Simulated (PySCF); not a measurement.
Level of theory: B3LYP-D3(BJ)/def2-TZVP // BP86-D3(BJ)/def2-SVP (PySCF 2.14.0). Gas-phase values, no solvent. B3LYP has the VWN-RPA correlation part, as in Gaussian. 

Reference species (SMILES): `N` (neutral, multiplicity 1).

```
Item             Result
-------------  --------
dipole moment    1.83 D
HOMO–LUMO gap   8.05 eV
HOMO           -7.52 eV
```

Changed species: `c1ccncc1` (free base pyridine; the reference has free base NH3).

Q: What does the change do to the dipole moment, HOMO–LUMO gap and HOMO?

A: the dipole moment increases by 0.41 D, to 2.24 D; the HOMO–LUMO gap falls by 1.96 eV, to 6.09 eV; the HOMO goes up by 0.31 eV, to -7.21 eV.
